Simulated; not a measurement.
Pulling on the C1–C2 bond in C2H4O (SMILES CC=O) (multiplicity 1 held, fragments rigid). Energies count from the point at 1.500 Å.
Geometry at that point (charge 0, multiplicity 1):
```xyz
7

C     -1.15038     0.20769    -0.11332
C      0.31867     0.27536     0.18408
O      1.11090    -0.59345    -0.07078
H     -1.43029     1.04636    -0.75764
H     -1.71562     0.32455     0.81604
H     -1.40678    -0.73523    -0.59230
H      0.65573     1.21360     0.67553
```

R- and RO- levels are restricted; in cc, def2 and unpolarised 6-31G sets they are followed outwards from rest. U- levels take the lowest unrestricted solution at each point, which mixes spins at long bonds. Active spaces are followed from a long bond inwards. Of the coupled-cluster curves, these end over 12 kcal/mol above U-CCSD(T), on another limit or by the restricted method's failure: R-CCSD/cc-pVDZ. Curves can end on different states.

Correlated levels freeze the cores.

The values were computed with Gaussian orbitals. Each number belongs to the level named beside it.

Energies in kJ/mol.

```tsv
R (Å)	U-SCS-MP2/cc-pVDZ	R-CCSD/cc-pVDZ	U-CCSD/cc-pVDZ	FIC-MRCISD+Q on CASSCF(2,2)/cc-pVDZ
1.200	256	257	257	257
1.350	51	51	51	52
1.500	0	0	0	0
1.650	19	19	19	19
1.800	68	68	68	66
2.026	154	155	155	149
2.251	293	236	241	223
2.626	370	342	340	310
3.001	388	413	372	357
3.451	393	463	381	379
4.051	396	496	384	388
4.801	396	512	385	390
```

Doubts at one or more of the structures used: a spin-contaminated determinant (U-SCS-MP2/cc-pVDZ, U-CCSD/cc-pVDZ); a restricted determinant that unrestricted orbitals would lower (R-CCSD/cc-pVDZ); other coupled-cluster roots lie near (R-CCSD/cc-pVDZ); T1 above 0.05 (U-CCSD/cc-pVDZ); the program's own flag: large difference (U-CCSD/cc-pVDZ).
